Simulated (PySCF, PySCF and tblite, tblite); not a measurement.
# C₅H₁₁N: a scan of pseudorotation, part 2 of 4

PySCF and tblite. Atoms count from 0. The steps go on from the part before.

## Step 8: Shieldings, coordinate held at 288: CAM-B3LYP/pcSseg-1

Job settings and geometry (Å):

```
{"job": {"kind": "nmr", "xc": "CAM-B3LYP", "basis": "pcSseg-1", "every": 2, "pop": false}, "charge": 0, "multiplicity": 1}
C      2.073933    -0.238081    -0.302204
N      0.730667    -0.164003     0.211436
C      0.107684     1.137331     0.068836
C     -1.343772     0.859935     0.448352
C     -1.591034    -0.560686    -0.086371
C     -0.190133    -1.099802    -0.412120
H      2.705623     0.455290     0.252228
H      2.134684     0.011367    -1.375899
H      2.455062    -1.248566    -0.159047
H      0.591291     1.860653     0.727910
H      0.172400     1.510963    -0.969823
H     -1.444472     0.876747     1.532566
H     -2.028098     1.592402     0.024117
H     -2.214282    -0.547363    -0.979629
H     -2.087896    -1.176169     0.660992
H     -0.019087    -2.100551    -0.009727
H     -0.040153    -1.138901    -1.505525
```

Output:

```text
coarse grid: 13312 points
cycle   1  E = -251.6439179356  dE =  8.626e-01  |g| = 2.954e-01  |ddm| = 3.502e+00
cycle   2  E = -251.6540217922  dE = -1.010e-02  |g| = 2.461e-01  |ddm| = 5.146e-01
cycle   3  E = -251.6674554327  dE = -1.343e-02  |g| = 5.266e-02  |ddm| = 2.543e-01
cycle   4  E = -251.6679608918  dE = -5.055e-04  |g| = 1.767e-02  |ddm| = 4.486e-02
cycle   5  E = -251.6680235094  dE = -6.262e-05  |g| = 4.647e-03  |ddm| = 1.554e-02
cycle   6  E = -251.6680281946  dE = -4.685e-06  |g| = 8.020e-04  |ddm| = 4.624e-03
final grid: 126128 points
cycle   7  E = -251.7186610243  dE = -3.186e-05  |g| = 4.521e-03  |ddm| = 1.684e-02
cycle   8  E = -251.7186617419  dE = -7.176e-07  |g| = 4.285e-03  |ddm| = 7.315e-03
cycle   9  E = -251.7186662198  dE = -4.478e-06  |g| = 2.606e-04  |ddm| = 3.510e-03
cycle  10  E = -251.7186662302  dE = -1.039e-08  |g| = 1.684e-04  |ddm| = 3.402e-04
cycle  11  E = -251.7186662360  dE = -5.782e-09  |g| = 2.687e-05  |ddm| = 1.291e-04
cycle  12  E = -251.7186662361  dE = -1.500e-10  |g| = 9.607e-06  |ddm| = 3.589e-05
converged SCF energy = -251.7186662361

GIAO shielding tensors (ppm)
atom      isotropic    diamagn.    paramagn.     s11        s22        s33       span
  0 C      141.408     244.012    -102.604    107.998    131.786    184.440     76.442
  1 N      207.179     324.298    -117.118    147.291    227.646    246.601     99.309
  2 C      124.543     247.439    -122.896     94.526    113.283    165.822     71.296
  3 C      156.486     246.829     -90.343    129.448    166.360    173.649     44.201
  4 C      158.979     248.267     -89.288    128.510    173.516    174.911     46.401
  5 C      126.654     246.331    -119.678     93.085    116.266    170.610     77.525
  6 H       29.100      29.379      -0.279     24.446     26.509     36.345     11.899
  7 H       30.093      29.681       0.412     26.622     27.581     36.076      9.455
  8 H       29.178      29.315      -0.137     24.616     26.489     36.430     11.815
  9 H       28.913      31.098      -2.185     24.759     26.870     35.110     10.351
 10 H       30.044      31.764      -1.720     25.757     29.168     35.207      9.450
 11 H       29.820      30.422      -0.602     24.931     27.644     36.884     11.953
 12 H       30.141      29.646       0.494     25.782     27.458     37.182     11.400
 13 H       30.135      30.208      -0.073     25.513     27.955     36.936     11.423
 14 H       29.842      30.035      -0.193     24.922     27.585     37.020     12.097
 15 H       28.733      30.833      -2.100     24.433     26.802     34.963     10.529
 16 H       29.972      31.518      -1.546     25.281     29.607     35.029      9.748
```

It took 24 s on 1 thread of Intel Xeon Platinum 8488C, shared host; peak memory 0.81 GiB.

In short: HOMO -7.45 eV, LUMO 2.26 eV; dipole 0.57 D.

## Step 9: Shieldings, coordinate held at 36: CAM-B3LYP/pcSseg-1

Job settings and geometry (Å):

```
{"job": {"kind": "nmr", "xc": "CAM-B3LYP", "basis": "pcSseg-1", "every": 2, "pop": false}, "charge": 0, "multiplicity": 1}
C      1.782064    -0.110462    -0.861615
N      0.909560    -0.186981     0.291062
C      0.194814     1.063958     0.557505
C     -1.309441     0.818780     0.309183
C     -1.345937    -0.527386    -0.411465
C     -0.112867    -1.219164     0.176400
H      2.533482     0.657734    -0.681134
H      1.259161     0.125548    -1.801013
H      2.294340    -1.064703    -0.978613
H      0.373290     1.353715     1.597504
H      0.576249     1.861527    -0.083957
H     -1.842117     0.747492     1.257590
H     -1.758235     1.619735    -0.275973
H     -1.223916    -0.393026    -1.487583
H     -2.264713    -1.081884    -0.233041
H     -0.340412    -1.580703     1.185076
H      0.243167    -2.056825    -0.422085
```

Output:

```text
coarse grid: 13312 points
cycle   1  E = -251.6361267812  dE =  8.471e-01  |g| = 2.984e-01  |ddm| = 3.471e+00
cycle   2  E = -251.6480217531  dE = -1.189e-02  |g| = 2.328e-01  |ddm| = 5.150e-01
cycle   3  E = -251.6599876667  dE = -1.197e-02  |g| = 5.433e-02  |ddm| = 2.469e-01
cycle   4  E = -251.6605392898  dE = -5.516e-04  |g| = 1.544e-02  |ddm| = 4.364e-02
cycle   5  E = -251.6605854294  dE = -4.614e-05  |g| = 5.725e-03  |ddm| = 1.661e-02
cycle   6  E = -251.6605925358  dE = -7.106e-06  |g| = 7.143e-04  |ddm| = 5.375e-03
final grid: 126128 points
cycle   7  E = -251.7120985387  dE = -3.469e-05  |g| = 4.653e-03  |ddm| = 1.830e-02
cycle   8  E = -251.7120993651  dE = -8.264e-07  |g| = 4.399e-03  |ddm| = 7.240e-03
cycle   9  E = -251.7121039759  dE = -4.611e-06  |g| = 2.161e-04  |ddm| = 3.288e-03
cycle  10  E = -251.7121039849  dE = -9.040e-09  |g| = 1.228e-04  |ddm| = 3.293e-04
cycle  11  E = -251.7121039883  dE = -3.374e-09  |g| = 3.009e-05  |ddm| = 1.290e-04
cycle  12  E = -251.7121039885  dE = -2.026e-10  |g| = 7.024e-06  |ddm| = 3.228e-05
converged SCF energy = -251.7121039885

GIAO shielding tensors (ppm)
atom      isotropic    diamagn.    paramagn.     s11        s22        s33       span
  0 C      136.819     245.064    -108.245    102.543    125.665    182.250     79.707
  1 N      224.456     323.701     -99.245    155.356    244.200    273.812    118.456
  2 C      128.140     245.153    -117.012     91.553    118.857    174.011     82.458
  3 C      155.861     248.713     -92.851    124.705    169.057    173.822     49.116
  4 C      159.729     248.160     -88.431    133.479    168.720    176.989     43.510
  5 C      125.337     245.986    -120.649     90.645    123.139    162.228     71.583
  6 H       29.378      29.595      -0.216     24.944     26.780     36.411     11.466
  7 H       29.476      30.806      -1.330     24.785     27.855     35.789     11.004
  8 H       29.417      29.616      -0.198     24.917     26.693     36.642     11.725
  9 H       28.412      30.187      -1.775     22.867     27.188     35.179     12.312
 10 H       29.430      31.540      -2.111     24.332     29.125     34.832     10.501
 11 H       30.217      30.798      -0.581     24.854     28.177     37.621     12.767
 12 H       29.881      30.255      -0.374     25.701     27.260     36.682     10.981
 13 H       30.187      31.352      -1.165     26.107     28.045     36.409     10.302
 14 H       30.493      30.087       0.406     25.931     27.544     38.005     12.074
 15 H       28.945      30.883      -1.939     23.224     27.323     36.287     13.063
 16 H       29.169      31.283      -2.113     24.752     28.003     34.753     10.000
```

Wall time 23 s (1 thread of Intel Xeon Platinum 8488C, shared host); peak memory 0.81 GiB.

In short: HOMO -7.24 eV, LUMO 2.17 eV; dipole 1.01 D.

## Step 10: Shieldings, coordinate held at 107.9: CAM-B3LYP/pcSseg-1

Job settings and geometry (Å):

```
{"job": {"kind": "nmr", "xc": "CAM-B3LYP", "basis": "pcSseg-1", "every": 2, "pop": false}, "charge": 0, "multiplicity": 1}
C      1.664666     0.050511    -0.937487
N      0.958023    -0.208143     0.301723
C      0.188557     0.935304     0.765406
C     -1.141328     0.898634    -0.007989
C     -1.382554    -0.603062    -0.215473
C     -0.037867    -1.263921     0.181414
H      2.376354     0.858729    -0.772618
H      1.009104     0.324980    -1.775802
H      2.222771    -0.843438    -1.213224
H      0.001756     0.796245     1.834386
H      0.742753     1.862635     0.624839
H     -1.944654     1.380014     0.545711
H     -1.032552     1.413349    -0.963210
H     -1.638001    -0.823112    -1.251648
H     -2.190997    -0.969920     0.414856
H     -0.133603    -1.737619     1.163096
H      0.285970    -2.020048    -0.532770
```

Output:

```text
coarse grid: 13312 points
cycle   1  E = -251.6375054594  dE =  8.454e-01  |g| = 2.966e-01  |ddm| = 3.497e+00
cycle   2  E = -251.6497722035  dE = -1.227e-02  |g| = 2.258e-01  |ddm| = 5.019e-01
cycle   3  E = -251.6610352052  dE = -1.126e-02  |g| = 5.508e-02  |ddm| = 2.387e-01
cycle   4  E = -251.6616080827  dE = -5.729e-04  |g| = 1.467e-02  |ddm| = 4.376e-02
cycle   5  E = -251.6616485257  dE = -4.044e-05  |g| = 6.015e-03  |ddm| = 1.656e-02
cycle   6  E = -251.6616562804  dE = -7.755e-06  |g| = 6.673e-04  |ddm| = 5.285e-03
final grid: 126128 points
cycle   7  E = -251.7129416316  dE = -3.252e-05  |g| = 4.534e-03  |ddm| = 1.739e-02
cycle   8  E = -251.7129423195  dE = -6.879e-07  |g| = 4.322e-03  |ddm| = 6.995e-03
cycle   9  E = -251.7129467861  dE = -4.467e-06  |g| = 1.936e-04  |ddm| = 3.264e-03
cycle  10  E = -251.7129467934  dE = -7.329e-09  |g| = 1.052e-04  |ddm| = 2.923e-04
cycle  11  E = -251.7129467959  dE = -2.458e-09  |g| = 2.570e-05  |ddm| = 1.011e-04
cycle  12  E = -251.7129467961  dE = -1.555e-10  |g| = 4.768e-06  |ddm| = 2.671e-05
converged SCF energy = -251.7129467961

GIAO shielding tensors (ppm)
atom      isotropic    diamagn.    paramagn.     s11        s22        s33       span
  0 C      139.801     245.946    -106.145    105.044    130.093    184.266     79.222
  1 N      211.613     322.783    -111.170    160.474    216.651    257.713     97.239
  2 C      126.142     246.416    -120.274     89.540    122.338    166.548     77.008
  3 C      161.134     248.613     -87.479    128.351    171.161    183.890     55.539
  4 C      160.470     248.426     -87.956    126.144    174.482    180.784     54.640
  5 C      127.639     246.134    -118.495     89.530    121.103    172.284     82.753
  6 H       29.503      29.873      -0.370     25.087     26.757     36.665     11.578
  7 H       29.502      31.203      -1.701     24.699     27.865     35.944     11.245
  8 H       29.422      29.827      -0.405     25.005     26.872     36.388     11.383
  9 H       29.097      30.955      -1.858     23.207     27.547     36.536     13.328
 10 H       29.097      31.263      -2.166     24.665     27.620     35.007     10.342
 11 H       30.325      30.254       0.071     25.456     27.827     37.692     12.236
 12 H       29.917      31.303      -1.386     25.932     27.367     36.454     10.523
 13 H       29.872      30.649      -0.777     25.615     27.329     36.672     11.057
 14 H       30.280      30.382      -0.102     24.996     28.109     37.734     12.738
 15 H       28.792      30.574      -1.781     22.671     27.639     36.067     13.396
 16 H       29.156      31.220      -2.064     24.585     28.082     34.800     10.214
```

Run time: 21 s. Hardware: 1 thread of Intel Xeon Platinum 8488C, shared host; peak memory 0.81 GiB.

This run: HOMO -7.40 eV, LUMO 2.10 eV; dipole 0.97 D.

## Step 11: Shieldings, coordinate held at 180.1: CAM-B3LYP/pcSseg-1

Job settings and geometry (Å):

```
{"job": {"kind": "nmr", "xc": "CAM-B3LYP", "basis": "pcSseg-1", "every": 2, "pop": false}, "charge": 0, "multiplicity": 1}
C      1.953466    -0.022766    -0.626316
N      0.823992    -0.190735     0.254491
C      0.081544     1.036620     0.543466
C     -1.311582     0.850081    -0.059266
C     -1.515573    -0.651480     0.113041
C     -0.126283    -1.201069    -0.208244
H      2.653320     0.682636    -0.179532
H      1.676042     0.339905    -1.630897
H      2.457968    -0.982747    -0.734926
H      0.006698     1.143398     1.632341
H      0.595705     1.914980     0.147589
H     -2.069637     1.448529     0.441879
H     -1.304030     1.108826    -1.119823
H     -2.282118    -1.060629    -0.542321
H     -1.779601    -0.874431     1.147103
H      0.074721    -2.151281     0.293984
H     -0.030255    -1.360889    -1.292811
```

Output:

```text
coarse grid: 13312 points
cycle   1  E = -251.6385865425  dE =  8.589e-01  |g| = 2.988e-01  |ddm| = 3.468e+00
cycle   2  E = -251.6495462988  dE = -1.096e-02  |g| = 2.436e-01  |ddm| = 5.286e-01
cycle   3  E = -251.6626175096  dE = -1.307e-02  |g| = 5.316e-02  |ddm| = 2.573e-01
cycle   4  E = -251.6631372099  dE = -5.197e-04  |g| = 1.642e-02  |ddm| = 4.440e-02
cycle   5  E = -251.6631910026  dE = -5.379e-05  |g| = 5.185e-03  |ddm| = 1.629e-02
cycle   6  E = -251.6631968947  dE = -5.892e-06  |g| = 7.524e-04  |ddm| = 5.245e-03
final grid: 126128 points
cycle   7  E = -251.7140377287  dE = -3.242e-05  |g| = 4.532e-03  |ddm| = 1.622e-02
cycle   8  E = -251.7140385018  dE = -7.731e-07  |g| = 4.274e-03  |ddm| = 7.143e-03
cycle   9  E = -251.7140428973  dE = -4.396e-06  |g| = 1.996e-04  |ddm| = 3.299e-03
cycle  10  E = -251.7140429043  dE = -6.960e-09  |g| = 1.249e-04  |ddm| = 3.045e-04
cycle  11  E = -251.7140429078  dE = -3.536e-09  |g| = 1.856e-05  |ddm| = 1.028e-04
cycle  12  E = -251.7140429079  dE = -8.879e-11  |g| = 3.084e-06  |ddm| = 2.579e-05
converged SCF energy = -251.7140429079

GIAO shielding tensors (ppm)
atom      isotropic    diamagn.    paramagn.     s11        s22        s33       span
  0 C      138.201     244.168    -105.967    114.433    119.243    180.927     66.493
  1 N      230.381     324.685     -94.305    149.536    265.643    275.962    126.426
  2 C      126.183     245.238    -119.054     92.072    120.225    166.253     74.182
  3 C      157.037     248.202     -91.164    134.561    163.696    172.855     38.294
  4 C      153.387     248.955     -95.568    126.605    164.247    169.309     42.704
  5 C      125.103     245.186    -120.083     92.802    116.683    165.824     73.022
  6 H       29.181      29.357      -0.176     24.602     26.583     36.358     11.756
  7 H       29.638      30.295      -0.656     25.251     27.987     35.676     10.425
  8 H       29.355      29.262       0.093     24.870     26.638     36.556     11.686
  9 H       28.519      30.708      -2.189     23.043     26.878     35.636     12.593
 10 H       29.307      31.270      -1.963     24.985     28.683     34.251      9.266
 11 H       30.358      29.859       0.499     26.007     27.357     37.711     11.705
 12 H       30.236      31.250      -1.014     26.228     28.168     36.313     10.085
 13 H       29.973      29.999      -0.026     25.937     26.963     37.019     11.082
 14 H       30.000      30.986      -0.986     25.419     27.630     36.951     11.532
 15 H       28.438      30.145      -1.707     23.855     26.665     34.794     10.940
 16 H       29.637      31.670      -2.033     24.968     28.907     35.035     10.067
```

Wall time 22 s (1 thread of Intel Xeon Platinum 8488C, shared host); peak memory 0.81 GiB.

In short: HOMO -7.12 eV, LUMO 2.23 eV; dipole 0.92 D.

## Step 12: Shieldings, coordinate held at 252: CAM-B3LYP/pcSseg-1

Job settings and geometry (Å):

```
{"job": {"kind": "nmr", "xc": "CAM-B3LYP", "basis": "pcSseg-1", "every": 2, "pop": false}, "charge": 0, "multiplicity": 1}
C      2.080795    -0.143244    -0.261601
N      0.725084    -0.151305     0.223285
C      0.057801     1.135302     0.117696
C     -1.441605     0.821753     0.229192
C     -1.529249    -0.705262     0.069779
C     -0.147968    -1.091558    -0.451677
H      2.660736     0.574856     0.316867
H      2.151347     0.128012    -1.329184
H      2.513930    -1.133218    -0.125095
H      0.410720     1.794456     0.913363
H      0.275161     1.620348    -0.850432
H     -1.840315     1.135937     1.192120
H     -2.001240     1.335489    -0.551736
H     -2.325337    -1.012488    -0.606334
H     -1.695942    -1.174593     1.038374
H      0.132683    -2.114786    -0.195966
H     -0.101337    -0.979565    -1.550923
```

Output:

```text
coarse grid: 13312 points
cycle   1  E = -251.6444335867  dE =  8.628e-01  |g| = 2.952e-01  |ddm| = 3.502e+00
cycle   2  E = -251.6545421610  dE = -1.011e-02  |g| = 2.459e-01  |ddm| = 5.142e-01
cycle   3  E = -251.6679464891  dE = -1.340e-02  |g| = 5.267e-02  |ddm| = 2.542e-01
cycle   4  E = -251.6684522559  dE = -5.058e-04  |g| = 1.767e-02  |ddm| = 4.488e-02
cycle   5  E = -251.6685148555  dE = -6.260e-05  |g| = 4.644e-03  |ddm| = 1.553e-02
cycle   6  E = -251.6685195340  dE = -4.679e-06  |g| = 8.016e-04  |ddm| = 4.624e-03
final grid: 126128 points
cycle   7  E = -251.7186546094  dE = -3.242e-05  |g| = 4.579e-03  |ddm| = 1.656e-02
cycle   8  E = -251.7186553644  dE = -7.550e-07  |g| = 4.317e-03  |ddm| = 7.402e-03
cycle   9  E = -251.7186599154  dE = -4.551e-06  |g| = 2.680e-04  |ddm| = 3.551e-03
cycle  10  E = -251.7186599264  dE = -1.095e-08  |g| = 1.739e-04  |ddm| = 3.535e-04
cycle  11  E = -251.7186599325  dE = -6.131e-09  |g| = 2.685e-05  |ddm| = 1.268e-04
cycle  12  E = -251.7186599327  dE = -1.437e-10  |g| = 9.635e-06  |ddm| = 3.404e-05
converged SCF energy = -251.7186599327

GIAO shielding tensors (ppm)
atom      isotropic    diamagn.    paramagn.     s11        s22        s33       span
  0 C      141.437     244.016    -102.579    107.915    131.912    184.483     76.568
  1 N      207.336     324.275    -116.939    147.335    228.078    246.594     99.259
  2 C      126.584     246.321    -119.737     92.820    116.188    170.744     77.924
  3 C      158.919     248.235     -89.316    128.432    173.454    174.871     46.439
  4 C      156.466     246.861     -90.395    129.320    166.386    173.692     44.372
  5 C      124.602     247.398    -122.795     94.384    113.568    165.855     71.471
  6 H       29.168      29.344      -0.176     24.584     26.478     36.440     11.856
  7 H       30.102      29.699       0.403     26.634     27.591     36.080      9.446
  8 H       29.123      29.380      -0.257     24.489     26.526     36.354     11.866
  9 H       28.734      30.906      -2.172     24.442     26.799     34.962     10.520
 10 H       29.975      31.565      -1.590     25.296     29.602     35.028      9.732
 11 H       29.832      30.054      -0.222     24.910     27.580     37.006     12.096
 12 H       30.121      30.221      -0.099     25.499     27.947     36.918     11.419
 13 H       30.137      29.595       0.542     25.782     27.455     37.173     11.391
 14 H       29.814      30.381      -0.567     24.918     27.647     36.876     11.958
 15 H       28.912      31.026      -2.113     24.748     26.874     35.116     10.368
 16 H       30.020      31.704      -1.684     25.706     29.161     35.193      9.487
```

Wall time 23 s (1 thread of Intel Xeon Platinum 8488C, shared host); peak memory 0.81 GiB.

Key values: HOMO -7.45 eV, LUMO 2.26 eV; dipole 0.57 D.

## Step 13: Shieldings, coordinate held at 323.9: CAM-B3LYP/pcSseg-1

Job settings and geometry (Å):

```
{"job": {"kind": "nmr", "xc": "CAM-B3LYP", "basis": "pcSseg-1", "every": 2, "pop": false}, "charge": 0, "multiplicity": 1}
C      2.041441    -0.194121    -0.452441
N      0.766530    -0.143994     0.213994
C      0.101440     1.144439     0.136987
C     -1.335170     0.813087     0.515798
C     -1.563175    -0.493116    -0.243536
C     -0.184999    -1.168520    -0.214606
H      2.693841     0.566093    -0.023351
H      1.968336    -0.018176    -1.539979
H      2.493069    -1.171938    -0.288344
H      0.578221     1.845940     0.825407
H      0.139896     1.572758    -0.881166
H     -1.398306     0.642068     1.589919
H     -2.038759     1.595276     0.237385
H     -1.854567    -0.277168    -1.272283
H     -2.336507    -1.110353     0.209339
H     -0.153493    -1.992380     0.505779
H      0.071768    -1.574496    -1.202644
```

Output:

```text
coarse grid: 13312 points
cycle   1  E = -251.6421116051  dE =  8.642e-01  |g| = 2.971e-01  |ddm| = 3.478e+00
cycle   2  E = -251.6524256111  dE = -1.031e-02  |g| = 2.469e-01  |ddm| = 5.259e-01
cycle   3  E = -251.6658752627  dE = -1.345e-02  |g| = 5.261e-02  |ddm| = 2.583e-01
cycle   4  E = -251.6663802967  dE = -5.050e-04  |g| = 1.721e-02  |ddm| = 4.565e-02
cycle   5  E = -251.6664397893  dE = -5.949e-05  |g| = 4.769e-03  |ddm| = 1.581e-02
cycle   6  E = -251.6664447550  dE = -4.966e-06  |g| = 7.789e-04  |ddm| = 4.887e-03
final grid: 126128 points
cycle   7  E = -251.7169245960  dE = -3.374e-05  |g| = 4.465e-03  |ddm| = 1.774e-02
cycle   8  E = -251.7169253919  dE = -7.959e-07  |g| = 4.194e-03  |ddm| = 7.219e-03
cycle   9  E = -251.7169296704  dE = -4.279e-06  |g| = 2.389e-04  |ddm| = 3.398e-03
cycle  10  E = -251.7169296796  dE = -9.177e-09  |g| = 1.600e-04  |ddm| = 3.386e-04
cycle  11  E = -251.7169296850  dE = -5.359e-09  |g| = 2.537e-05  |ddm| = 1.274e-04
cycle  12  E = -251.7169296851  dE = -1.359e-10  |g| = 9.144e-06  |ddm| = 3.564e-05
converged SCF energy = -251.7169296851

GIAO shielding tensors (ppm)
atom      isotropic    diamagn.    paramagn.     s11        s22        s33       span
  0 C      140.694     243.822    -103.128    110.156    129.399    182.528     72.372
  1 N      219.112     324.540    -105.428    145.980    245.530    265.826    119.846
  2 C      124.183     246.409    -122.227     94.767    117.228    160.552     65.785
  3 C      154.257     247.573     -93.315    130.527    162.758    169.487     38.959
  4 C      156.486     248.788     -92.302    129.498    166.575    173.386     43.888
  5 C      128.807     244.998    -116.191     93.677    120.931    171.812     78.135
  6 H       29.186      29.275      -0.089     24.561     26.612     36.384     11.823
  7 H       29.871      29.815       0.055     26.043     27.751     35.817      9.774
  8 H       29.143      29.208      -0.065     24.613     26.444     36.371     11.758
  9 H       28.782      30.760      -1.978     24.633     26.720     34.993     10.361
 10 H       29.716      31.782      -2.066     25.607     28.400     35.141      9.534
 11 H       29.876      30.772      -0.896     25.623     27.339     36.666     11.043
 12 H       30.129      29.714       0.415     25.985     27.116     37.286     11.301
 13 H       30.107      30.950      -0.842     25.540     28.259     36.523     10.983
 14 H       30.010      29.740       0.270     25.613     27.243     37.173     11.560
 15 H       28.470      30.568      -2.098     23.544     26.679     35.188     11.644
 16 H       29.641      31.213      -1.572     25.227     29.160     34.536      9.309
```

Run time: 23 s. Hardware: 1 thread of Intel Xeon Platinum 8488C, shared host; peak memory 0.81 GiB.

Key values: HOMO -7.22 eV, LUMO 2.26 eV; dipole 0.71 D.

(Continued in part 3 of 4.)
